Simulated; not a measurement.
A run for the program: R-r2SCAN/cc-pVTZ on CH2O2 (SMILES O=CO), a point of a bond scan (R = 0.972 Å).

Input:
```yaml
crystal:
  periodic: [false, false, false]
  atoms:
    - {symbol: O, position_ang: [-0.61348862, 0.97602168, 0.15784499]}
    - {symbol: C, position_ang: [-0.37364633, -0.18996972, 0.03505430]}
    - {symbol: O, position_ang: [0.84795257, -0.71189604, -0.16855699]}
    - {symbol: H, position_ang: [-1.11669459, -0.99665294, 0.07136674]}
    - {symbol: H, position_ang: [1.48286096, 0.02346617, -0.19599650]}
basis:
  gaussian:
    orbitals: cc-pVTZ
    pivot_positions_ang: [[-0.61348862, 0.97602168, 0.15784499], [-0.37364633, -0.18996972, 0.03505430], [0.84795257, -0.71189604, -0.16855699], [-1.11669459, -0.99665294, 0.07136674], [1.48286096, 0.02346617, -0.19599650]]
hamiltonian:
  xc: {name: r2SCAN}
scf: {lower_state_search: off}
output: {orbitals: {seedname: ./end}}
```

### Question
What total energy does the run end on?

### Answer
-189.7439 hartree.
